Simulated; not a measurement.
Geometry (Å), basis cc-pVTZ:
```xyz
9

C      0.04910     1.10764     0.28955
C      0.03506    -1.10688     0.29443
C      0.83296    -0.00626    -0.44256
C     -0.69559     0.00363    -0.35443
H      0.01183     1.17046     1.39197
H      0.06325     2.09010    -0.18549
H     -0.00296    -1.16436     1.39712
H      0.03674    -2.09153    -0.17627
H     -1.43801     0.00658    -1.14927
```

Output of a run of the program:

```
WARN dft: RAYON_NUM_THREADS=4 ignored (pool sized by the plan → 4); use --threads N
Functional definition: PBE
integrals: 0.29 GiB planned
1082 factors; integrals over basis functions are off by at most 1.2e-3 eV
mean field: 1.01 GiB planned
mean field evaluation 1: about -4216.1093 eV, gradient 4.5e1 eV
mean field evaluation 2: about -4216.1047 eV, gradient 4.5e1 eV
mean field evaluation 4: about -4221.0823 eV, gradient 1.4e1 eV
mean field evaluation 8: about -4221.5581 eV, gradient 1.0e-1 eV
mean field evaluation 16: about -4221.5579 eV, gradient 9.5e-6 eV
mean field -4221.55791664 eV, -155.1393919619 hartree, gradient 6.5e-6 eV, S^2 0.000000; 1 other end points of the search recorded, 0 dependent functions left out
4 core orbitals not correlated
reference -4196.64082160 eV, -154.2237056084 hartree; 11, 11 occupied and 175, 175 virtual orbitals, 1082 factors
Total energy: -4226.57737012 eV, -155.3238534749 hartree
```

Write an input that produces this run.

One answer among several that fit: 
Input:
```yaml
crystal:
  periodic: [false, false, false]
  atoms:
    - {symbol: C, position_ang: [0.04909858, 1.10763595, 0.28954788]}
    - {symbol: C, position_ang: [0.03506176, -1.10688107, 0.29443337]}
    - {symbol: C, position_ang: [0.83295606, -0.00625608, -0.44256257]}
    - {symbol: C, position_ang: [-0.69559174, 0.00362713, -0.35442763]}
    - {symbol: H, position_ang: [0.01183467, 1.17045808, 1.39196549]}
    - {symbol: H, position_ang: [0.06324781, 2.09009786, -0.18549049]}
    - {symbol: H, position_ang: [-0.00296470, -1.16436125, 1.39711638]}
    - {symbol: H, position_ang: [0.03674236, -2.09152973, -0.17626532]}
    - {symbol: H, position_ang: [-1.43800807, 0.00657945, -1.14927239]}
basis:
  gaussian:
    orbitals: cc-pVTZ
hamiltonian:
  xc: pbe
total_charge: -1
magnetization: {spin_polarized: false}
correlation: {method: rpa, electrons: outside_noble_gas}
```
